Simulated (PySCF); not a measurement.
Input for PySCF: R-HF/3-21G on NH3 (SMILES N), a point of a bond scan (R = 3.243 Å).

```python
from pyscf import gto, scf, dft, mp
from pyscf.data.elements import chemcore

mol = gto.M(
    atom='''
    N     0.00036149   -0.00090697    0.11164536
    H    -1.87461889   -2.35761686   -1.09240382
    H    -1.11729534    2.81230199   -1.05285701
    H     2.98143096   -0.42838291   -1.09245451
    ''',
    basis='3-21g',
    charge=0, spin=0, verbose=3, max_memory=1800)
mf = scf.RHF(mol)
mf.conv_tol = 1e-8
mf.max_cycle = 100
mf.kernel()
if not mf.converged:
    mf = mf.newton().run(mf.mo_coeff, mf.mo_occ)
```

Output:

```
converged SCF energy = -54.8842485046993
```

The run converged.

Cost: around 0.04 core-seconds (rough).
